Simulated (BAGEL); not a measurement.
# SiP2H6 (SMILES P[SiH2]P): PBE0/cc-pVDZ (density fitting with qzvpp-jkfit)

What is the energy change on altering one bond length of SiP2H6 at PBE0/cc-pVDZ (density fitting with qzvpp-jkfit)? 

Program for the calculation: BAGEL 1.2.2.

2 further runs of the same task are left out: 2 set aside as unsound or not needed.

## Step 1: Starting point

SiP2H6 has 9 atoms, charge 0, and is taken as a singlet. SMILES: `P[SiH2]P`. The shape is that of a GFN2-xTB optimisation. This is one conformer, not always the lowest.

Bond lengths: P1–Si2 2.244 Å, Si2–P3 2.244 Å, P1–H4 1.384 Å, P1–H5 1.382 Å, Si2–H6 1.466 Å, Si2–H7 1.472 Å, P3–H8 1.384 Å, P3–H9 1.382 Å. Some angles: P1–Si2–P3 107.6°, P1–Si2–H6 107.2°, P1–Si2–H7 113.4°, P3–Si2–H6 107.2°, P3–Si2–H7 113.4°, Si2–P1–H4 95.6°, Si2–P1–H5 94.5°, Si2–P3–H8 95.6°, Si2–P3–H9 94.5°, H6–Si2–H7 107.7°.

## Step 2: The energy at PBE0/cc-pVDZ (density fitting with qzvpp-jkfit)

Contents of dft.json:

```json
{ "bagel" : [

{
  "title" : "molecule",
  "basis" : "cc-pvdz.json",
  "df_basis" : "qzvpp-jkfit",
  "angstrom" : true,
  "geometry" : [
    { "atom" : "P", "xyz" : [   -1.502380,    0.734570,   -1.096900 ] },
    { "atom" : "Si", "xyz" : [    0.326950,    0.527530,    0.186000 ] },
    { "atom" : "P", "xyz" : [   -0.051420,   -1.137600,    1.641770 ] },
    { "atom" : "H", "xyz" : [   -1.271870,   -0.406230,   -1.846510 ] },
    { "atom" : "H", "xyz" : [   -0.888480,    1.547490,   -2.030420 ] },
    { "atom" : "H", "xyz" : [    0.453020,    1.763800,    0.964350 ] },
    { "atom" : "H", "xyz" : [    1.568430,    0.357860,   -0.587280 ] },
    { "atom" : "H", "xyz" : [    0.099720,   -2.159820,    0.720430 ] },
    { "atom" : "H", "xyz" : [    1.266050,   -1.227610,    2.048550 ] }
  ]
},
{
  "title" : "ks",
  "xc_func" : "pbe0"
},
{
  "title" : "print",
  "file" : "orbitals.molden",
  "orbitals" : true
}

]}
```

The basis set cc-pVDZ is read from a file made from the Basis Set Exchange's data (not shown).

Command:

```console
BAGEL_NUM_THREADS=1 BAGEL dft.json > dft.out
```

What it wrote:

```text
* using 1 threads per process

  ===============================================================
  ===============================================================

  *** Geometry ***

  { "atom" : "P", "xyz" : [     -2.839087,      1.388136,     -2.072841 ] },
  { "atom" : "Si", "xyz" : [      0.617846,      0.996887,      0.351489 ] },
  { "atom" : "P", "xyz" : [     -0.097170,     -2.149752,      3.102496 ] },
  { "atom" : "H", "xyz" : [     -2.403486,     -0.767663,     -3.489398 ] },
  { "atom" : "H", "xyz" : [     -1.678984,      2.924332,     -3.836938 ] },
  { "atom" : "H", "xyz" : [      0.856084,      3.333099,      1.822357 ] },
  { "atom" : "H", "xyz" : [      2.963903,      0.676257,     -1.109798 ] },
  { "atom" : "H", "xyz" : [      0.188443,     -4.081468,      1.361415 ] },
  { "atom" : "H", "xyz" : [      2.392488,     -2.319847,      3.871198 ] },

  Number of auxiliary basis functions:      492

  Since a DF basis is specified, we compute 2- and 3-index integrals:
    o Being stored without compression. Storage requirement is 0.028 GB

  Number of basis functions:       84
  Number of electrons      :       50

    * METHOD: MOLECULE                             0.21

  *** Kohn-Sham DFT ***

    * Removing 15291 points whose weight is below 1.00e-10
    * Grid points: 118863

  === Nuclear Repulsion ===
   196.2492261955

       - DIIS with orbital gradients will be used.

  === KS iteration (pbe0 / cc-pvdz.json) ===
      0       -957.42287771          0.08096212           0.39
      1       -966.29146081          0.08877383           0.37
      2       -965.95964129          0.10061889           0.37
      3       -975.09771358          0.01866511           0.37
      4       -975.28309955          0.01248076           0.36
      5       -975.40673720          0.00313927           0.36
      6       -975.41161995          0.00078479           0.37
      7       -975.41198842          0.00019224           0.37
      8       -975.41201012          0.00004077           0.38
      9       -975.41201116          0.00000875           0.38
     10       -975.41201119          0.00000347           0.37
     11       -975.41201120          0.00000037           0.38
     12       -975.41201120          0.00000015           0.38
     13       -975.41201120          0.00000006           0.38
     14       -975.41201120          0.00000001           0.38
     15       -975.41201120          0.00000000           0.38
    * SCF iteration converged.

    * Permanent dipole moment:
           (   -0.506380,     0.119339,     0.348518) a.u.

    * METHOD: KS                                   6.59

    * METHOD: PRINT                                0.01

  ===============================================================
```

Wall time 7.2 s (1 thread of Arm Neoverse V2, shared host); peak memory 0.48 GiB.

## Step 3: The distorted shape at the same level

Contents of input.json:

```json
{ "bagel": [

{
  "title": "molecule",
  "basis": "cc-pvdz.json",
  "df_basis": "qzvpp-jkfit",
  "angstrom": true,
  "geometry": [
    { "atom": "P", "xyz": [      -1.874785,       0.785466,      -0.864941 ] },
    { "atom": "Si", "xyz": [      -0.045455,       0.578426,       0.417959 ] },
    { "atom": "P", "xyz": [      -0.423825,      -1.086704,       1.873729 ] },
    { "atom": "H", "xyz": [      -1.644275,      -0.355334,      -1.614551 ] },
    { "atom": "H", "xyz": [      -1.260885,       1.598386,      -1.798461 ] },
    { "atom": "H", "xyz": [       0.080615,       1.814696,       1.196309 ] },
    { "atom": "H", "xyz": [       1.568430,       0.357860,      -0.587280 ] },
    { "atom": "H", "xyz": [      -0.272685,      -2.108924,       0.952389 ] },
    { "atom": "H", "xyz": [       0.893645,      -1.176714,       2.280509 ] }
  ]
},

{ "title": "ks", "xc_func": "pbe0" },

{ "title": "print", "file": "orbitals.molden", "orbitals": true }

]}
```

The basis set cc-pVDZ is read from a file made from the Basis Set Exchange's data (not shown).

Command:

```console
BAGEL_NUM_THREADS=1 BAGEL input.json > input.out
```

What it wrote:

```text
* using 1 threads per process

  ===============================================================
  ===============================================================

  *** Geometry ***

  { "atom" : "P", "xyz" : [     -3.542830,      1.484316,     -1.634502 ] },
  { "atom" : "Si", "xyz" : [     -0.085898,      1.093067,      0.789828 ] },
  { "atom" : "P", "xyz" : [     -0.800913,     -2.053573,      3.540835 ] },
  { "atom" : "H", "xyz" : [     -3.107229,     -0.671484,     -3.051059 ] },
  { "atom" : "H", "xyz" : [     -2.382727,      3.020512,     -3.398599 ] },
  { "atom" : "H", "xyz" : [      0.152340,      3.429278,      2.260696 ] },
  { "atom" : "H", "xyz" : [      2.963903,      0.676257,     -1.109798 ] },
  { "atom" : "H", "xyz" : [     -0.515300,     -3.985289,      1.799754 ] },
  { "atom" : "H", "xyz" : [      1.688744,     -2.223667,      4.309537 ] },

  Number of auxiliary basis functions:      492

  Since a DF basis is specified, we compute 2- and 3-index integrals:
    o Being stored without compression. Storage requirement is 0.028 GB

  Number of basis functions:       84
  Number of electrons      :       50

    * METHOD: MOLECULE                             0.22

  *** Kohn-Sham DFT ***

    * Removing 14934 points whose weight is below 1.00e-10
    * Grid points: 119220

  === Nuclear Repulsion ===
   194.5083653752

       - DIIS with orbital gradients will be used.

  === KS iteration (pbe0 / cc-pvdz.json) ===
      0       -957.94058495          0.07793323           0.40
      1       -965.94513451          0.08637259           0.39
      2       -966.96174159          0.08880357           0.39
      3       -975.18720764          0.01604626           0.38
      4       -975.35797107          0.00581982           0.39
      5       -975.37843501          0.00212338           0.38
      6       -975.38124924          0.00088662           0.38
      7       -975.38168251          0.00025991           0.38
      8       -975.38171914          0.00006886           0.38
      9       -975.38172284          0.00001663           0.38
     10       -975.38172303          0.00000258           0.38
     11       -975.38172303          0.00000036           0.37
     12       -975.38172303          0.00000016           0.36
     13       -975.38172303          0.00000003           0.38
     14       -975.38172303          0.00000002           0.39
     15       -975.38172303          0.00000000           0.37
    * SCF iteration converged.

    * Permanent dipole moment:
           (   -0.213758,     0.135398,     0.204569) a.u.

    * METHOD: KS                                   6.71

    * METHOD: PRINT                                0.01

  ===============================================================
```

Wall time 7.2 s (1 thread of Arm Neoverse V2, shared host); peak memory 0.49 GiB.

## Step 4: What came out

At PBE0/cc-pVDZ (density fitting with qzvpp-jkfit):

| quantity | value |
| --- | --- |
| first shape: total energy | -975.41201 Eh |
| first shape: dipole moment | 1.59 D |
| first shape: HOMO energy | -7.48 eV |
| first shape: LUMO energy | 0.46 eV |
| first shape: HOMO–LUMO gap | 7.94 eV |
| distorted shape: total energy | -975.38172 Eh |
| distorted shape: dipole moment | 0.83 D |
| distorted shape: HOMO energy | -7.35 eV |
| distorted shape: LUMO energy | -0.57 eV |
| distorted shape: HOMO–LUMO gap | 6.77 eV |
| energy change with the Si2–H7 bond stretched from 1.472 to 1.914 Å | 0.824 eV |

**Reading.** With the Si2–H7 bond stretched from 1.472 to 1.914 Å the energy rises by 0.82 eV (19.0 kcal/mol). The first shape isn't relaxed at this level, so the change isn't measured from a minimum.
